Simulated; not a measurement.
First ionisation energies of N, P, As in eV. Measured values are NIST's in pymatgen's periodic table, between the lowest fine-structure levels. Functionals: unnamed code, def2-TZVPD. High levels (AFQMC by cisd_afqmc): N CCSD(T)/CBS(aug-cc-pVTZ,aug-cc-pVQZ) + [CCSDT(Q) - CCSD(T)]/aug-cc-pVQZ + [FCI - CCSDT(Q)]/aug-cc-pVTZ + core + X2C; P CCSD(T)/CBS(aug-cc-pV(T+d)Z,aug-cc-pV(Q+d)Z) + [CCSDT(Q) - CCSD(T)]/aug-cc-pV(Q+d)Z + [FCI - CCSDT(Q)]/aug-cc-pV(T+d)Z + core + X2C; As CCSD(T)/CBS(aug-cc-pVTZ,aug-cc-pVQZ) + [CCSDT(Q) - CCSD(T)]/aug-cc-pVQZ + [CCSDTQ - CCSDT(Q)]/aug-cc-pVTZ. UHF or UKS for unpaired electrons; spin-orbit terms are left out. Cores are frozen in correlated methods (noble-gas shells, and filled d and f shells in the p block). Rows without X2C or -DK are non-relativistic. CBS(X,Y): correlation extrapolated as X^-3, Hartree-Fock from the larger set. A bracket is a step between two methods taken in the basis named. Functionals run without relativity, which enters their misses. Double hybrids freeze cores in their MP2 part. '+ core + X2C': CCSD(T) terms for core correlation (cc-pwCVTZ, 1s frozen past Ne) and scalar relativity (cc-pVTZ-DK). Full CI freezes restricted core orbitals, also for open shells; the composite that ends in it estimates full CI at the basis-set limit. The column CCSD(T)/CBS is the first term of each high level. The series is shown whole; no atom was dropped.

```tsv
atom	spins	measured	PBE	B2PLYP	PBE0	wB97M-V	CCSD(T)/CBS	high level
N	quartet to triplet	14.53	14.72	14.50	14.70	14.52	14.52	14.54
P	quartet to triplet	10.49	10.48	10.33	10.53	10.26	10.52	10.52
As	quartet to triplet	9.79	9.90	9.80	9.97	9.75	9.97	9.98
```

Give each level's mean, mean absolute and median absolute error against the measured values, and its worst case.

PBE: mean +0.10, mean absolute 0.10, median absolute 0.11, worst N (+0.19); B2PLYP: mean -0.06, mean absolute 0.07, median absolute 0.03, worst P (-0.16); PBE0: mean +0.13, mean absolute 0.13, median absolute 0.17, worst As (+0.18); wB97M-V: mean -0.09, mean absolute 0.09, median absolute 0.04, worst P (-0.23); CCSD(T)/CBS: mean +0.07, mean absolute 0.07, median absolute 0.03, worst As (+0.18); high level: mean +0.08, mean absolute 0.08, median absolute 0.03, worst As (+0.19) eV.
